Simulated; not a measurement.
in.yaml

```yaml
crystal:
  periodic: [false, false, false]
  atoms:
    - {symbol: Be, position_ang: [0.000000, 0.000000, 0.846609]}
    - {symbol: Be, position_ang: [0.000000, 0.000000, -1.258850]}
    - {symbol: H, position_ang: [0.000000, 0.000000, 3.018609]}
    - {symbol: H, position_ang: [0.000000, 0.000000, -2.606368]}
basis:
  gaussian: {orbitals: cc-pVDZ}
magnetization: {spin_polarized: true, initial_magnetization: 0}
hamiltonian: {xc: {name: r2SCAN}}
correlation: {method: ccsd_t, electrons: outside_noble_gas}
```

```sh
$ dft run in.yaml --threads 1 --pin off --events-out ev --progress --plain --max-ram 2393MiB
```

Output:

```
344 factors; integrals over basis functions are off by at most 1.4e-3 eV
mean field evaluation 1: about -829.4127 eV, gradient 9.2e0 eV
mean field evaluation 2: about -829.4022 eV, gradient 9.2e0 eV
mean field evaluation 4: about -830.3579 eV, gradient 1.9e0 eV
mean field evaluation 8: about -830.4147 eV, gradient 2.7e-2 eV
mean field evaluation 16: about -830.4147 eV, gradient 7.9e-7 eV
mean field evaluation 32: about -830.3930 eV, gradient 4.3e-1 eV
mean field -830.41470854 eV, -30.5171776634 hartree, gradient 7.7e-7 eV, S^2 0.000000; 4 other end points of the search recorded, 0 dependent functions left out
2 core orbitals not correlated: weight in the atoms' cores, before any rotation towards them, 1.000 or more for the frozen orbitals, at most 0.000 for the correlated occupied ones
reference -824.58682561 eV, -30.3030069162 hartree; 3, 3 occupied and 33, 33 virtual orbitals, 344 factors
second order -2.26242459 eV of doubles, -0.07043956 eV of singles
cycle   1  -2.85576139 eV  change   -5.2e-1 eV  update   7.2e-2
cycle   2  -3.13229226 eV  change   -2.8e-1 eV  update   3.3e-2
cycle   3  -3.15000527 eV  change   -1.8e-2 eV  update   9.7e-3
cycle   4  -3.15321997 eV  change   -3.2e-3 eV  update   3.4e-3
cycle   5  -3.15342032 eV  change   -2.0e-4 eV  update   1.1e-3
cycle   6  -3.15308561 eV  change    3.3e-4 eV  update   4.2e-4
cycle   7  -3.15306300 eV  change    2.3e-5 eV  update   1.4e-4
cycle   8  -3.15311789 eV  change   -5.5e-5 eV  update   4.7e-5
cycle   9  -3.15311212 eV  change    5.8e-6 eV  update   1.9e-5
cycle  10  -3.15310535 eV  change    6.8e-6 eV  update   6.6e-6
perturbative correction -0.05576216 eV, -0.0020492214 hartree
Total energy: -827.79569312 eV, -30.4209306221 hartree
```

Ran on 1 thread of Arm Neoverse V1, shared host: 2.5 s wall, 0.15 GiB peak host memory.
